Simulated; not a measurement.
Geometry optimisation, UHF/STO-3G.

Input:

```yaml
crystal:
  periodic: [false, false, false]
  atoms:
    - { symbol: C, position_ang: [0.3814, -0.2306, -2.9555] }
    - { symbol: O, position_ang: [-0.4334, 0.2603, -3.5641] }
    - { symbol: C, position_ang: [0.1384, -0.8124, 1.1408] }
    - { symbol: C, position_ang: [0.1998, 0.3893, 0.2053] }
    - { symbol: O, position_ang: [-0.9444, 1.2086, 0.2878] }
    - { symbol: H, position_ang: [0.9855, -1.4671, 0.9568] }
    - { symbol: H, position_ang: [-0.7806, -1.3691, 0.9723] }
    - { symbol: H, position_ang: [0.1651, -0.4906, 2.1814] }
    - { symbol: H, position_ang: [0.2423, 0.052, -0.8388] }
    - { symbol: H, position_ang: [1.107, 0.9784, 0.4081] }
    - { symbol: H, position_ang: [-1.0611, 1.4813, 1.2058] }
magnetization:
  spin_polarized: true
basis:
  gaussian: { orbitals: STO-3G }
hamiltonian:
  xc: hf
relax:
  f_tol: 0.02
  max_steps: 40
```

Command:

```bash
$ dft run input.yaml --threads 1 --pin off --max-ram 2048MiB --backend cpu --events-out ev --progress --plain --runs-dir out
```

Q: Where does it end, and by what steps?

A: The run converged. Limits of this set-up: minimal basis. After 37 steps the energy has fallen by 0.248 eV; H9 moved furthest, 1.20 Å.

```json
{"step": "0", "energy less start (eV)": "0.0000", "largest force component (eV/Å)": "1.988", "accepted": "yes"}
{"step": "2", "energy less start (eV)": "-0.1790", "largest force component (eV/Å)": "0.435", "accepted": "yes"}
{"step": "4", "energy less start (eV)": "-0.1959", "largest force component (eV/Å)": "0.468", "accepted": "yes"}
{"step": "6", "energy less start (eV)": "-0.2005", "largest force component (eV/Å)": "0.294", "accepted": "yes"}
{"step": "8", "energy less start (eV)": "-0.1990", "largest force component (eV/Å)": "0.966", "accepted": "no"}
{"step": "10", "energy less start (eV)": "-0.2001", "largest force component (eV/Å)": "0.694", "accepted": "no"}
{"step": "12", "energy less start (eV)": "-0.2066", "largest force component (eV/Å)": "0.139", "accepted": "yes"}
{"step": "14", "energy less start (eV)": "-0.2075", "largest force component (eV/Å)": "0.040", "accepted": "yes"}
{"step": "16", "energy less start (eV)": "-0.2081", "largest force component (eV/Å)": "0.051", "accepted": "yes"}
{"step": "18", "energy less start (eV)": "-0.1997", "largest force component (eV/Å)": "1.199", "accepted": "no"}
{"step": "20", "energy less start (eV)": "-0.2093", "largest force component (eV/Å)": "0.134", "accepted": "yes"}
{"step": "22", "energy less start (eV)": "-0.2104", "largest force component (eV/Å)": "0.271", "accepted": "yes"}
{"step": "24", "energy less start (eV)": "-0.2101", "largest force component (eV/Å)": "0.366", "accepted": "no"}
{"step": "26", "energy less start (eV)": "-0.2152", "largest force component (eV/Å)": "0.141", "accepted": "yes"}
{"step": "28", "energy less start (eV)": "-0.2174", "largest force component (eV/Å)": "0.121", "accepted": "yes"}
{"step": "30", "energy less start (eV)": "-0.2247", "largest force component (eV/Å)": "0.089", "accepted": "yes"}
{"step": "32", "energy less start (eV)": "-0.2329", "largest force component (eV/Å)": "0.549", "accepted": "yes"}
{"step": "34", "energy less start (eV)": "-0.2447", "largest force component (eV/Å)": "0.617", "accepted": "yes"}
{"step": "36", "energy less start (eV)": "-0.2482", "largest force component (eV/Å)": "0.038", "accepted": "yes"}
{"step": "37", "energy less start (eV)": "-0.2485", "largest force component (eV/Å)": "0.015", "accepted": "yes"}
```

```xyz
11
Properties=species:S:1:pos:R:3
C -0.268 0.192 -3.184
O -1.195 0.827 -3.411
C 0.080 -0.782 1.376
C 0.591 0.207 0.303
O -0.456 0.724 -0.530
H 0.916 -1.186 1.938
H -0.455 -1.604 0.910
H -0.591 -0.284 2.071
H 1.288 -0.309 -0.364
H 1.144 1.019 0.791
H -1.056 1.197 0.100
```

Run time: 84 s on 1 thread of AMD EPYC (Zen 3) (shared host), peak memory 0.098 GiB.
